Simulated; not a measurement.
Born–Oppenheimer molecular dynamics of H2 + H4N (7 atoms, charge 1, multiplicity 1). It starts from a relaxed structure.

Method: RKS PBE0-D4/cc-pVDZ.

```yaml
ensemble: NVE (velocity Verlet)
time_step: 0.5 fs
steps_asked: 400
starting_velocities_drawn_for: 500 K
seed: 447939
```

Frames 0.5 fs apart, positions in Å, forces in eV/Å.

Velocities at 60.0 fs (Å/ps):

```
N 0.38 -3.27 -0.57
H -7.15 -12.80 -16.16
H -10.38 -7.18 -5.18
H 1.68 21.25 10.64
H 8.50 32.43 20.52
H -18.33 4.73 18.29
H 20.39 6.97 -20.21
```

```xyz
7
Properties=species:S:1:pos:R:3:forces:R:3 time_fs=60.0 energy_less_start_eV=0.090 T=363
N 0.034 -0.013 -0.842 2.01 -0.86 1.11
H -0.772 -0.554 -1.100 -0.92 -0.44 -0.21
H 0.903 -0.582 -1.063 -1.00 0.73 0.31
H 0.022 0.220 0.177 -0.07 -0.42 -0.33
H 0.068 0.853 -1.343 -0.03 0.95 -0.80
H -0.161 0.348 2.233 -0.04 0.52 -0.02
H -0.105 -0.401 2.252 0.04 -0.48 -0.06
7
Properties=species:S:1:pos:R:3:forces:R:3 time_fs=60.5 energy_less_start_eV=0.080 T=379
N 0.034 -0.015 -0.842 1.59 -0.38 1.03
H -0.777 -0.561 -1.109 -0.62 -0.15 -0.07
H 0.897 -0.584 -1.065 -0.83 0.70 0.30
H 0.022 0.230 0.181 -0.09 -0.61 -0.57
H 0.072 0.870 -1.334 -0.06 0.40 -0.62
H -0.171 0.351 2.242 -0.04 0.46 -0.02
H -0.095 -0.398 2.242 0.05 -0.42 -0.06
7
Properties=species:S:1:pos:R:3:forces:R:3 time_fs=61.0 energy_less_start_eV=0.079 T=378
N 0.035 -0.017 -0.842 1.04 0.15 0.88
H -0.783 -0.569 -1.117 -0.28 0.16 0.08
H 0.889 -0.585 -1.067 -0.58 0.60 0.27
H 0.023 0.238 0.185 -0.10 -0.77 -0.73
H 0.076 0.889 -1.326 -0.09 -0.18 -0.42
H -0.180 0.355 2.251 -0.03 0.29 -0.01
H -0.084 -0.396 2.232 0.04 -0.25 -0.06
7
Properties=species:S:1:pos:R:3:forces:R:3 time_fs=61.5 energy_less_start_eV=0.094 T=355
N 0.036 -0.019 -0.842 0.42 0.68 0.70
H -0.790 -0.576 -1.125 0.06 0.45 0.22
H 0.879 -0.585 -1.068 -0.26 0.44 0.21
H 0.023 0.245 0.187 -0.11 -0.89 -0.82
H 0.080 0.907 -1.319 -0.12 -0.73 -0.24
H -0.189 0.360 2.260 0.00 0.04 -0.03
H -0.074 -0.395 2.221 0.01 0.00 -0.05
7
Properties=species:S:1:pos:R:3:forces:R:3 time_fs=62.0 energy_less_start_eV=0.123 T=311
N 0.037 -0.020 -0.841 -0.22 1.18 0.51
H -0.797 -0.581 -1.133 0.36 0.71 0.35
H 0.869 -0.583 -1.068 0.12 0.24 0.13
H 0.023 0.250 0.187 -0.12 -0.98 -0.83
H 0.084 0.923 -1.313 -0.14 -1.19 -0.10
H -0.199 0.365 2.269 0.05 -0.22 -0.05
H -0.063 -0.393 2.211 -0.04 0.27 -0.03
7
Properties=species:S:1:pos:R:3:forces:R:3 time_fs=62.5 energy_less_start_eV=0.160 T=256
N 0.038 -0.022 -0.841 -0.83 1.61 0.33
H -0.803 -0.586 -1.140 0.60 0.91 0.46
H 0.858 -0.581 -1.068 0.51 0.02 0.04
H 0.023 0.252 0.185 -0.13 -1.03 -0.76
H 0.087 0.936 -1.307 -0.16 -1.54 0.00
H -0.208 0.369 2.278 0.10 -0.47 -0.09
H -0.053 -0.391 2.200 -0.09 0.51 0.01
7
Properties=species:S:1:pos:R:3:forces:R:3 time_fs=63.0 energy_less_start_eV=0.193 T=205
N 0.038 -0.023 -0.841 -1.34 1.94 0.15
H -0.807 -0.588 -1.146 0.76 1.04 0.53
H 0.850 -0.579 -1.068 0.88 -0.20 -0.04
H 0.022 0.252 0.181 -0.14 -1.05 -0.61
H 0.090 0.946 -1.301 -0.17 -1.76 0.04
H -0.217 0.372 2.287 0.16 -0.65 -0.13
H -0.043 -0.388 2.190 -0.15 0.69 0.06
7
Properties=species:S:1:pos:R:3:forces:R:3 time_fs=63.5 energy_less_start_eV=0.214 T=173
N 0.039 -0.024 -0.840 -1.69 2.13 -0.03
H -0.810 -0.587 -1.151 0.83 1.10 0.57
H 0.843 -0.578 -1.068 1.16 -0.38 -0.12
H 0.021 0.250 0.175 -0.14 -1.02 -0.39
H 0.092 0.951 -1.295 -0.18 -1.86 0.04
H -0.226 0.374 2.295 0.20 -0.76 -0.17
H -0.033 -0.383 2.179 -0.19 0.79 0.10
7
Properties=species:S:1:pos:R:3:forces:R:3 time_fs=64.0 energy_less_start_eV=0.216 T=171
N 0.039 -0.024 -0.840 -1.84 2.15 -0.23
H -0.810 -0.584 -1.154 0.83 1.09 0.58
H 0.839 -0.577 -1.068 1.32 -0.48 -0.16
H 0.020 0.245 0.169 -0.15 -0.96 -0.12
H 0.094 0.952 -1.289 -0.17 -1.83 0.00
H -0.234 0.374 2.303 0.23 -0.78 -0.20
H -0.023 -0.377 2.169 -0.22 0.81 0.13
7
Properties=species:S:1:pos:R:3:forces:R:3 time_fs=64.5 energy_less_start_eV=0.197 T=200
N 0.039 -0.024 -0.839 -1.75 2.00 -0.43
H -0.809 -0.578 -1.155 0.74 1.02 0.54
H 0.838 -0.578 -1.069 1.32 -0.49 -0.17
H 0.019 0.237 0.162 -0.15 -0.87 0.20
H 0.096 0.949 -1.282 -0.16 -1.68 -0.08
H -0.241 0.372 2.311 0.23 -0.70 -0.21
H -0.015 -0.368 2.159 -0.22 0.73 0.14
7
Properties=species:S:1:pos:R:3:forces:R:3 time_fs=65.0 energy_less_start_eV=0.163 T=251
N 0.038 -0.024 -0.839 -1.44 1.67 -0.61
H -0.806 -0.570 -1.156 0.57 0.87 0.47
H 0.840 -0.579 -1.070 1.16 -0.40 -0.13
H 0.017 0.228 0.156 -0.16 -0.77 0.54
H 0.097 0.941 -1.276 -0.14 -1.39 -0.20
H -0.248 0.368 2.318 0.20 -0.55 -0.20
H -0.006 -0.357 2.149 -0.18 0.57 0.13
7
Properties=species:S:1:pos:R:3:forces:R:3 time_fs=65.5 energy_less_start_eV=0.126 T=307
N 0.038 -0.024 -0.839 -0.93 1.19 -0.71
H -0.801 -0.560 -1.155 0.31 0.67 0.35
H 0.845 -0.582 -1.071 0.88 -0.24 -0.07
H 0.014 0.217 0.151 -0.15 -0.65 0.85
H 0.098 0.930 -1.271 -0.11 -0.97 -0.36
H -0.255 0.363 2.324 0.13 -0.34 -0.17
H 0.002 -0.346 2.140 -0.12 0.35 0.10
```

Of the whole run (200 fs, mean temperature of the second half 276 K): The conserved energy stayed within 0.47 meV per atom of its start (net change 0.3 meV per atom), so the integration is sound. The temperature averaged 0.55 of the 500 K drawn at the start: a run that starts near a minimum puts about half its kinetic energy into the potential. A run of 0.2 ps of so small a system gives no equilibrium averages. Limits of this set-up: the dipole of an ion depends on the origin.

Run time: 4 min on 1 thread of Arm Neoverse V1, with other jobs on the host, peak memory 0.08 GiB.
